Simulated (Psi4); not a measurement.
# CH3NO (Nitrosomethane): MP2/def2-SVP (density fitting with cc-pvqz-jkfit, density fitting for correlation, sweep point 5), part 2 of 2

Psi4 1.11. The steps go on from the part before.

### 3 The doublet anion, same level

input.inp

```
memory 1600 MB

molecule mol {
  -1 2
  C     -0.168550     0.293000    -0.254030
  N     -0.089250    -0.906900     0.535100
  O      0.956690    -1.125080     1.103810
  H     -0.432900    -0.016600    -1.266350
  H     -1.013570     0.865160     0.131860
  H      0.747570     0.890420    -0.250410
  symmetry c1
}

set {
  basis           def2-SVP
  reference       uhf
  puream          true
  scf_type        df
  num_frozen_docc 3
  df_basis_scf    cc-pvqz-jkfit
  maxiter         150
}

energy_value, wavefunction = energy("mp2", return_wfn=True)
```

Command:

```sh
$ psi4 -i input.inp -o input.out -n 1
```

input.out:

```text
Psi4 1.11 release

   => Loading Basis Set <=

    Name: DEF2-SVP
    Role: ORBITAL
    Keyword: BASIS

         ---------------------------------------------------------
                                   SCF
                              UHF Reference
                        1 Threads,   1525 MiB Core
         ---------------------------------------------------------

  ==> Geometry <==

    Molecular point group: c1
    Full point group: C1

    Geometry (in Angstrom), charge = -1, multiplicity = 2:

       Center              X                  Y                   Z               Mass
    ------------   -----------------  -----------------  -----------------  -----------------
         C           -0.420106272531     0.857760820261    -0.713906090376    12.000000000000
         N           -0.340806272531    -0.342139179739     0.075223909624    14.003074004430
         O            0.705133727469    -0.560319179739     0.643933909624    15.994914619570
         H           -0.684456272531     0.548160820261    -1.726226090376     1.007825032230
         H           -1.265126272531     1.429920820261    -0.328016090376     1.007825032230
         H            0.496013727469     1.455180820261    -0.710286090376     1.007825032230

  Running in c1 symmetry.

  Rotational constants: A =      2.19984  B =      0.38011  C =      0.34461 [cm^-1]
  Rotational constants: A =  65949.45331  B =  11395.44182  C =  10331.00666 [MHz]
  Nuclear repulsion =   70.737289183888038

  Charge       = -1
  Multiplicity = 2
  Electrons    = 25
  Nalpha       = 13
  Nbeta        = 12

  ==> Algorithm <==

  SCF Algorithm Type is DF.
  DIIS enabled.
  MOM disabled.
  Fractional occupation disabled.
  Guess Type is SAD.
  Energy threshold   = 1.00e-08
  Density threshold  = 1.00e-08
  Integral threshold = 1.00e-12

  ==> Primary Basis <==

  Basis Set: DEF2-SVP
    Blend: DEF2-SVP
    Number of shells: 27
    Number of basis functions: 57
    Number of Cartesian functions: 60
    Spherical Harmonics?: true
    Max angular momentum: 2

   => Loading Basis Set <=

    Name: CC-PVQZ-JKFIT
    Role: JKFIT
    Keyword: DF_BASIS_SCF

  ==> Integral Setup <==

  DFHelper Memory: AOs need 0.014 GiB; user supplied 1.118 GiB.
  SCF_SUBTYPE=INCORE selected. In-core MEM_DF algorithm will be used.
  Using in-core AOs.

  ==> MemDFJK: Density-Fitted J/K Matrices <==

    J tasked:                   Yes
    K tasked:                   Yes
    wK tasked:                   No
    Memory [MiB]:              1144
    Algorithm:                 Core
    Schwarz Cutoff:           1E-12
    Mask sparsity (%):       0.0616
    Fitting Condition:        1E-10

   => Auxiliary Basis Set <=

  Basis Set: CC-PVQZ-JKFIT
    Blend: CC-PVQZ-JKFIT
    Number of shells: 123
    Number of basis functions: 471
    Number of Cartesian functions: 624
    Spherical Harmonics?: true
    Max angular momentum: 5

  Minimum eigenvalue in the overlap matrix is 6.7102158023E-03.
  Reciprocal condition number of the overlap matrix is 1.3261263147E-03.
    Using symmetric orthogonalization.

  ==> Pre-Iterations <==

  SCF Guess: Superposition of Atomic Densities via on-the-fly atomic UHF (no occupation information).

   -------------------------
    Irrep   Nso     Nmo
   -------------------------
     A         57      57
   -------------------------
    Total      57      57
   -------------------------

  ==> Iterations <==

                           Total Energy        Delta E     RMS |[F,P]|

   @DF-UHF iter SAD:  -167.96617499759918   -1.67966e+02   0.00000e+00
   @DF-UHF iter   1:  -168.53159087483272   -5.65416e-01   7.94242e-03 ADIIS/DIIS
   @DF-UHF iter   2:  -168.63151844667911   -9.99276e-02   3.80966e-03 ADIIS/DIIS
   @DF-UHF iter   3:  -168.65021261405948   -1.86942e-02   8.24939e-04 ADIIS/DIIS
   @DF-UHF iter   4:  -168.65187576710042   -1.66315e-03   3.50860e-04 ADIIS/DIIS
   @DF-UHF iter   5:  -168.65214971849005   -2.73951e-04   1.16455e-04 ADIIS/DIIS
   @DF-UHF iter   6:  -168.65220764155094   -5.79231e-05   6.47490e-05 DIIS
   @DF-UHF iter   7:  -168.65223353036626   -2.58888e-05   3.14059e-05 DIIS
   @DF-UHF iter   8:  -168.65224090795442   -7.37759e-06   1.81495e-05 DIIS
   @DF-UHF iter   9:  -168.65224386099672   -2.95304e-06   7.78013e-06 DIIS
   @DF-UHF iter  10:  -168.65224451675934   -6.55763e-07   3.04434e-06 DIIS
   @DF-UHF iter  11:  -168.65224460094663   -8.41873e-08   1.29041e-06 DIIS
   @DF-UHF iter  12:  -168.65224461610009   -1.51535e-08   4.97480e-07 DIIS
   @DF-UHF iter  13:  -168.65224461822089   -2.12080e-09   1.64419e-07 DIIS
   @DF-UHF iter  14:  -168.65224461842419   -2.03300e-10   5.44147e-08 DIIS
   @DF-UHF iter  15:  -168.65224461844289   -1.87015e-11   2.70809e-08 DIIS
   @DF-UHF iter  16:  -168.65224461844736   -4.46221e-12   1.27971e-08 DIIS
   @DF-UHF iter  17:  -168.65224461844858   -1.22213e-12   5.90863e-09 DIIS
  Energy and wave function converged.

  ==> Post-Iterations <==

   @Spin Contamination Metric:   1.401072355E-02
   @S^2 Expected:                7.500000000E-01
   @S^2 Observed:                7.640107235E-01
   @S   Expected:                5.000000000E-01
   @S   Observed:                5.000000000E-01

    Orbital Energies [Eh]
    ---------------------

    Alpha Occupied:

       1A    -20.224216     2A    -15.286362     3A    -11.016050
       4A     -1.146352     5A     -0.790441     6A     -0.566094
       7A     -0.410001     8A     -0.385970     9A     -0.356541
      10A     -0.306676    11A     -0.259599    12A     -0.058609
      13A     -0.029740

    Alpha Virtual:

      14A      0.374673    15A      0.445478    16A      0.447577
      17A      0.564708    18A      0.796388    19A      0.834705
      20A      0.952130    21A      1.014379    22A      1.066231
      23A      1.108982    24A      1.109762    25A      1.126061
      26A      1.268665    27A      1.274218    28A      1.349359
      29A      1.478383    30A      1.528193    31A      1.533761
      32A      1.615360    33A      1.719813    34A      1.798458
      35A      1.889989    36A      1.996152    37A      2.180495
      38A      2.204805    39A      2.314113    40A      2.370923
      41A      2.423223    42A      2.546456    43A      2.674303
      44A      2.764629    45A      2.813993    46A      3.025436
      47A      3.134019    48A      3.161835    49A      3.273921
      50A      3.330495    51A      3.361784    52A      3.473050
      53A      3.524860    54A      3.621645    55A      3.935529
      56A      4.098256    57A      4.422248

    Beta Occupied:

       1A    -20.202592     2A    -15.261602     3A    -11.018756
       4A     -1.094030     5A     -0.766431     6A     -0.511053
       7A     -0.379900     8A     -0.359779     9A     -0.333850
      10A     -0.238873    11A     -0.152103    12A     -0.030117

    Beta Virtual:

      13A      0.376059    14A      0.437333    15A      0.447021
      16A      0.520978    17A      0.574147    18A      0.809078
      19A      0.843276    20A      0.965771    21A      1.022950
      22A      1.068679    23A      1.114548    24A      1.125871
      25A      1.127003    26A      1.288395    27A      1.361235
      28A      1.367050    29A      1.491918    30A      1.545187
      31A      1.621469    32A      1.628896    33A      1.741805
      34A      1.802617    35A      1.902526    36A      1.998439
      37A      2.188587    38A      2.207266    39A      2.319553
      40A      2.384152    41A      2.427071    42A      2.608995
      43A      2.679425    44A      2.779889    45A      2.839888
      46A      3.031344    47A      3.163321    48A      3.194448
      49A      3.294800    50A      3.360744    51A      3.401875
      52A      3.492437    53A      3.541894    54A      3.642614
      55A      3.993745    56A      4.107677    57A      4.441304

    Final Occupation by Irrep:
              A
    DOCC [    12 ]
    SOCC [     1 ]
    NA   [    13 ]
    NB   [    12 ]

  @DF-UHF Final Energy:  -168.65224461844858

   => Energetics <=

    Nuclear Repulsion Energy =             70.7372891838880378
    One-Electron Energy =                -377.5933303066435656
    Two-Electron Energy =                 138.2037965043069505
    Total Energy =                       -168.6522446184485773

  UHF NO Occupations:
  HONO-2 :   11  A 1.9983453
  HONO-1 :   12  A 1.9959889
  HONO-0 :   13  A 1.0000000
  LUNO+0 :   14  A 0.0040111
  LUNO+1 :   15  A 0.0016547
  LUNO+2 :   16  A 0.0005584
  LUNO+3 :   17  A 0.0003844

Computation Completed

Properties will be evaluated at   0.000000,   0.000000,   0.000000 [a0]

Properties computed using the SCF density matrix

 Multipole Moments:

 ------------------------------------------------------------------------------------
     Multipole            Electronic (a.u.)      Nuclear  (a.u.)        Total (a.u.)
 ------------------------------------------------------------------------------------

 L = 1.  Multiply by 2.5417464519 to convert [e a0] to [Debye]
 Dipole X            :          1.0577247           -1.3582984           -0.3005737
 Dipole Y            :         -2.3705311            3.2168802            0.8463491
 Dipole Z            :          1.9314307           -2.5887853           -0.6573546
 Magnitude           :                                                    1.1129988

 ------------------------------------------------------------------------------------

	total time  =          1 seconds =       0.02 minutes

  //>>>>>>>>>>>>>>>>>>>>>>>>>>>>>>>>>>>//
  //               DFMP2               //
  //<<<<<<<<<<<<<<<<<<<<<<<<<<<<<<<<<<<//

   => Loading Basis Set <=

    Name: (DEF2-SVP AUX)
    Role: RIFIT
    Keyword: DF_BASIS_MP2

	 --------------------------------------------------------
	                          DF-MP2
	      2nd-Order Density-Fitted Moller-Plesset Theory
	              UMP2 Wavefunction,   1 Threads

	 --------------------------------------------------------

	 --------------------------------------------------------
	                 NBF =    57, NAUX =   186
	 --------------------------------------------------------
	   CLASS    FOCC     OCC    AOCC    AVIR     VIR    FVIR
	   ALPHA       3      13      10      44      44       0
	    BETA       3      12       9      45      45       0
	 --------------------------------------------------------

	-----------------------------------------------------------
	 ==================> DF-MP2 Energies <====================
	-----------------------------------------------------------
	 Reference Energy          =    -168.6522446184485773 [Eh]
	 Singles Energy            =      -0.0000000000000000 [Eh]
	 Same-Spin Energy          =      -0.1221534170575102 [Eh]
	 Opposite-Spin Energy      =      -0.3517941892805643 [Eh]
	 Correlation Energy        =      -0.4739476063380745 [Eh]
	 Total Energy              =    -169.1261922247866494 [Eh]
	-----------------------------------------------------------
	 ================> DF-SCS-MP2 Energies <==================
	-----------------------------------------------------------
	 SCS Same-Spin Scale       =       0.3333333333333333 [-]
	 SCS Opposite-Spin Scale   =       1.2000000000000000 [-]
	 SCS Same-Spin Energy      =      -0.0407178056858367 [Eh]
	 SCS Opposite-Spin Energy  =      -0.4221530271366771 [Eh]
	 SCS Correlation Energy    =      -0.4628708328225138 [Eh]
	 SCS Total Energy          =    -169.1151154512710946 [Eh]
	-----------------------------------------------------------

	total time  =          0 seconds =       0.00 minutes

    Psi4 run time: 0:00:01.21
```

Wall time 2.4 s (1 thread of Intel Xeon Platinum 8259CL at 2.50GHz (Skylake/Cascade Lake), shared host); peak memory 0.2 GiB.

### 4 Summary of results

What follows sums up all 2 parts.

Level: MP2/def2-SVP (density fitting with cc-pvqz-jkfit, density fitting for correlation, sweep point 5), 3 core orbitals frozen.

| quantity | value |
| --- | --- |
| singlet CH3NO: total energy | -169.18091 Eh |
| singlet CH3NO: HOMO energy (Hartree–Fock orbitals) | -11.00 eV |
| singlet CH3NO: LUMO energy (Hartree–Fock orbitals) | 2.86 eV |
| singlet CH3NO: HOMO–LUMO gap (Hartree–Fock orbitals) | 13.87 eV |
| singlet CH3NO: correlation energy (3 core orbitals frozen) | -487.7 mEh |
| doublet anion: total energy | -169.12619 Eh |
| doublet anion: HOMO energy (Hartree–Fock orbitals) (highest over α and β) | -0.81 eV |
| doublet anion: LUMO energy (Hartree–Fock orbitals) (lowest over α and β) | 10.20 eV |
| doublet anion: correlation energy (3 core orbitals frozen) | -473.9 mEh |
| doublet anion: ⟨S²⟩ of the reference determinant | 0.764 |
| vertical electron affinity (to the doublet anion) | -1.489 eV |

In words: The anion lies 1.49 eV (144 kJ/mol) above the neutral: the electron isn't bound at this level, and such a value depends on the basis. Without diffuse functions anions come out too high.
